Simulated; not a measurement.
Input (CCSD(T)/def2-TZVPPD):
A basis named .json is the Basis Set Exchange file of that set.

Input:
```yaml
crystal:
  periodic: [false, false, false]
  atoms:
    - {symbol: Br, position_ang: [0.00000000, 0.00000000, 0.00000000]}
basis:
  gaussian:
    orbitals: def2-TZVPPD.json
total_charge: 1
magnetization: {spin_polarized: true, initial_magnetization: 2}
correlation: {method: ccsd_t, electrons: outside_noble_gas}
scf: {lower_state_search: full}
```

End of the output:

```
mean field evaluation 96: about -69987.7654 eV, gradient 1.4e-1 eV
mean field -69987.76835165 eV, -2572.0030475100 hartree, gradient 2.3e-6 eV, S^2 2.009243; 6 other end points of the search recorded, 0 dependent functions left out
14 core orbitals not correlated
reference -69987.76835165 eV, -2572.0030475100 hartree; 4, 2 occupied and 39, 41 virtual orbitals, 358 factors
second order -2.84509872 eV of doubles, -0.00000000 eV of singles
coupled cluster: 0.09 GiB planned
cycle   1  -3.25715674 eV  change   -4.1e-1 eV  update   3.8e-2
cycle   2  -3.37446139 eV  change   -1.2e-1 eV  update   1.2e-2
cycle   3  -3.37850734 eV  change   -4.0e-3 eV  update   2.2e-3
cycle   4  -3.37843557 eV  change    7.2e-5 eV  update   3.0e-4
cycle   5  -3.37836605 eV  change    7.0e-5 eV  update   6.8e-5
cycle   6  -3.37839119 eV  change   -2.5e-5 eV  update   1.9e-5
cycle   7  -3.37839446 eV  change   -3.3e-6 eV  update   5.7e-6
perturbative correction -0.09089108 eV, -0.0033401855 hartree
Total energy: -69991.23763719 eV, -2572.1305414021 hartree
```
